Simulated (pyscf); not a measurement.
Single points on ωB97X-D3(BJ)/def2-SVP structures (PySCF, gas phase).

**Question.** For the elementary gas-phase step HO–AlH–Cl + hydrogen (H₂) → HO–AlH₂ + hydrogen chloride (HCl) (singlet surface; Al–Cl, H–H broken, Al–H, Cl–H formed), what barrier and reaction energy does ωB97M-D3(BJ)/def2-TZVP give, measured from the separated reactants?

**Answer.** ΔE‡ = 35.7 kcal/mol, ΔE = +36.0 kcal/mol. Zero-point energy shifts the barrier by +1.7 kcal/mol. It is a four-centre exchange, with an imaginary mode of 652i cm⁻¹. On the product side the descent ends in an adduct with a Al–Cl contact, 7.3 kcal/mol under the separated species and 4.8 kcal/mol under the saddle at ωB97X-D3(BJ)/def2-TZVP. At ωB97M-D3(BJ) the saddle lies under the separated products, which points to a path from their complex (located at ωB97X-D3(BJ) alone), and parting the products costs more than the saddle. What is counted as broken (Al–Cl) persists as a longer contact in the product adduct; parting that adduct is a step of its own. The same reactants have a lower exit, to H₂Al–Cl + H₂O (highest point, the separated products, at +30.1 kcal/mol at ωB97M-D3(BJ)/def2-TZVP, against +36.0 kcal/mol here, also the separated products). This is the saddle that the search found; another between the same sides may lie lower.
